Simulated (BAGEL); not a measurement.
# HF/STO-3G (density fitting with qzvpp-jkfit) run of C2H3FO2 (SMILES O=CC(O)F)

Aim: the vertical singlet–triplet gap of C2H3FO2 at HF/STO-3G (density fitting with qzvpp-jkfit), from 2 runs. 

Program for the calculation: BAGEL 1.2.2.

1 further run of the same task is left out (set aside as unsound or not needed).

## 1. The system as given

The species is C2H3FO2 (8 atoms), meant as a singlet with charge 0. SMILES: `O=CC(O)F`. The coordinates come from a PBE0-D4/def2-TZVP relaxation. This is one conformer, not always the lowest.

Bond lengths: O1–C2 1.198 Å, C2–C3 1.527 Å, C3–O4 1.350 Å, C3–F5 1.392 Å, C2–H6 1.105 Å, C3–H7 1.095 Å, O4–H8 0.970 Å. Angles: O1–C2–C3 120.8°, C2–C3–O4 111.6°, C2–C3–F5 104.0°, O4–C3–F5 112.0°, O1–C2–H6 122.6°, C3–C2–H6 116.5°, C2–C3–H7 112.6°, O4–C3–H7 110.1°, F5–C3–H7 106.3°, C3–O4–H8 107.5°.

## 2. The energy at HF/STO-3G (density fitting with qzvpp-jkfit)

job.json

```json
{ "bagel": [

{
  "title": "molecule",
  "basis": "sto-3g",
  "df_basis": "qzvpp-jkfit",
  "angstrom": true,
  "geometry": [
    { "atom": "O", "xyz": [      -1.673800,       0.110900,       0.448400 ] },
    { "atom": "C", "xyz": [      -0.838400,       0.291600,      -0.390900 ] },
    { "atom": "C", "xyz": [       0.635600,       0.020900,      -0.098700 ] },
    { "atom": "O", "xyz": [       0.831500,      -0.325400,       1.191700 ] },
    { "atom": "F", "xyz": [       0.966700,      -1.012000,      -0.970700 ] },
    { "atom": "H", "xyz": [      -1.087100,       0.609700,      -1.419300 ] },
    { "atom": "H", "xyz": [       1.280000,       0.865200,      -0.364300 ] },
    { "atom": "H", "xyz": [      -0.022200,      -0.617900,       1.548000 ] }
  ]
},

{
  "title": "hf"
},

{
  "title": "print",
  "file": "orbitals.molden",
  "orbitals": true
}

]}
```

The run is started by

```sh
BAGEL_NUM_THREADS=1 BAGEL job.json > job.out
```

Standard output:

```text
* using 1 threads per process

  ===============================================================
  ===============================================================

  *** Geometry ***

  { "atom" : "O", "xyz" : [     -3.163024,      0.209571,      0.847353 ] },
  { "atom" : "C", "xyz" : [     -1.584346,      0.551044,     -0.738694 ] },
  { "atom" : "C", "xyz" : [      1.201110,      0.039495,     -0.186516 ] },
  { "atom" : "O", "xyz" : [      1.571307,     -0.614917,      2.251987 ] },
  { "atom" : "F", "xyz" : [      1.826798,     -1.912403,     -1.834357 ] },
  { "atom" : "H", "xyz" : [     -2.054321,      1.152166,     -2.682088 ] },
  { "atom" : "H", "xyz" : [      2.418849,      1.634991,     -0.688427 ] },
  { "atom" : "H", "xyz" : [     -0.041952,     -1.167662,      2.925296 ] },

  Number of auxiliary basis functions:      435

  Since a DF basis is specified, we compute 2- and 3-index integrals:
    o Being stored without compression. Storage requirement is 0.003 GB

  Number of basis functions:       28
  Number of electrons      :       40

    * METHOD: MOLECULE                             0.12

  *** RHF ***

  === Nuclear Repulsion ===
   179.5900692650

      * DIIS with orbital gradients will be used.

  === RHF iteration (sto-3g) ===
      0       -321.99370473          0.03158256           0.01
      1       -322.15331841          0.01889713           0.01
      2       -322.21821654          0.00277834           0.01
      3       -322.22089136          0.00093469           0.01
      4       -322.22137138          0.00027346           0.01
      5       -322.22141414          0.00007343           0.01
      6       -322.22141733          0.00001395           0.01
      7       -322.22141745          0.00000502           0.01
      8       -322.22141747          0.00000310           0.01
      9       -322.22141747          0.00000195           0.01
     10       -322.22141748          0.00000045           0.01
     11       -322.22141748          0.00000011           0.01
     12       -322.22141748          0.00000004           0.01
     13       -322.22141748          0.00000001           0.01
     14       -322.22141748          0.00000000           0.01
    * SCF iteration converged.

    * Permanent dipole moment:
           (    0.254190,    -0.368282,     0.320844) a.u.

    * METHOD: HF                                   0.20

    * METHOD: PRINT                                0.00

  ===============================================================
```

Run time: 0.48 s. Hardware: 1 thread of Intel Xeon 6975P-C (Granite Rapids), shared host; peak memory 0.079 GiB.

## 3. The triplet

input.json

```json
{ "bagel": [

{
  "title": "molecule",
  "basis": "sto-3g",
  "df_basis": "qzvpp-jkfit",
  "angstrom": "true",
  "geometry": [
    { "atom": "O", "xyz": [   -1.673800,    0.110900,    0.448400 ] },
    { "atom": "C", "xyz": [   -0.838400,    0.291600,   -0.390900 ] },
    { "atom": "C", "xyz": [    0.635600,    0.020900,   -0.098700 ] },
    { "atom": "O", "xyz": [    0.831500,   -0.325400,    1.191700 ] },
    { "atom": "F", "xyz": [    0.966700,   -1.012000,   -0.970700 ] },
    { "atom": "H", "xyz": [   -1.087100,    0.609700,   -1.419300 ] },
    { "atom": "H", "xyz": [    1.280000,    0.865200,   -0.364300 ] },
    { "atom": "H", "xyz": [   -0.022200,   -0.617900,    1.548000 ] }
  ]
},
{ "title": "uhf", "nopen": 2 },
{ "title": "print", "file": "orbitals.molden", "orbitals": "true" }

]}
```

The run is started by

```sh
BAGEL_NUM_THREADS=1 BAGEL input.json > input.out
```

Standard output:

```text
* using 1 threads per process

  ===============================================================
  ===============================================================

  *** Geometry ***

  { "atom" : "O", "xyz" : [     -3.163024,      0.209571,      0.847353 ] },
  { "atom" : "C", "xyz" : [     -1.584346,      0.551044,     -0.738694 ] },
  { "atom" : "C", "xyz" : [      1.201110,      0.039495,     -0.186516 ] },
  { "atom" : "O", "xyz" : [      1.571307,     -0.614917,      2.251987 ] },
  { "atom" : "F", "xyz" : [      1.826798,     -1.912403,     -1.834357 ] },
  { "atom" : "H", "xyz" : [     -2.054321,      1.152166,     -2.682088 ] },
  { "atom" : "H", "xyz" : [      2.418849,      1.634991,     -0.688427 ] },
  { "atom" : "H", "xyz" : [     -0.041952,     -1.167662,      2.925296 ] },

  Number of auxiliary basis functions:      435

  Since a DF basis is specified, we compute 2- and 3-index integrals:
    o Being stored without compression. Storage requirement is 0.003 GB

  Number of basis functions:       28
  Number of electrons      :       40

    * METHOD: MOLECULE                             0.14

  *** Open-shell HF ***

  === Nuclear Repulsion ===
   179.5900692650

      * DIIS with orbital gradients will be used.

  === UHF iteration (sto-3g) ===
      0       -321.87829627          0.05291290           0.02
      1       -322.06553209          0.02447050           0.02
      2       -322.11347942          0.01045301           0.02
      3       -322.12542745          0.00490620           0.02
      4       -322.13279840          0.00146068           0.02
      5       -322.13319449          0.00076475           0.03
      6       -322.13342818          0.00034903           0.02
      7       -322.13349758          0.00015201           0.02
      8       -322.13350916          0.00007437           0.02
      9       -322.13351130          0.00004698           0.03
     10       -322.13351255          0.00002235           0.03
     11       -322.13351279          0.00001459           0.03
     12       -322.13351289          0.00001126           0.03
     13       -322.13351298          0.00000770           0.03
     14       -322.13351304          0.00000296           0.02
     15       -322.13351304          0.00000155           0.02
     16       -322.13351305          0.00000093           0.02
     17       -322.13351305          0.00000041           0.02
     18       -322.13351305          0.00000012           0.02
     19       -322.13351305          0.00000006           0.02
     20       -322.13351305          0.00000004           0.02
     21       -322.13351305          0.00000003           0.02
     22       -322.13351305          0.00000002           0.02
     23       -322.13351305          0.00000001           0.02
    * SCF iteration converged.

    * S^2 (UHF) is 2.0056

    * Permanent dipole moment:
           (    0.480384,    -0.335671,     0.137612) a.u.

    * METHOD: UHF                                  0.62

    * METHOD: PRINT                                0.00

  ===============================================================
```

It took 0.95 s on 1 thread of Intel Xeon 6975P-C (Granite Rapids), shared host; peak memory 0.079 GiB.

## 4. What came out

At HF/STO-3G (density fitting with qzvpp-jkfit):

| quantity | value |
| --- | --- |
| singlet: total energy | -322.22142 Eh |
| singlet: dipole moment | 1.40 D |
| singlet: HOMO energy | -9.49 eV |
| singlet: LUMO energy | 7.00 eV |
| singlet: HOMO–LUMO gap | 16.49 eV |
| triplet: total energy | -322.13351 Eh |
| triplet: dipole moment | 1.53 D |
| triplet: ⟨S²⟩ | 2.006 |
| vertical energy of the triplet above the singlet | 2.392 eV |

What this shows: At this shape the triplet lies 2.39 eV (231 kJ/mol) above the singlet. In a minimal basis such a difference can be off by several eV, whatever the method.
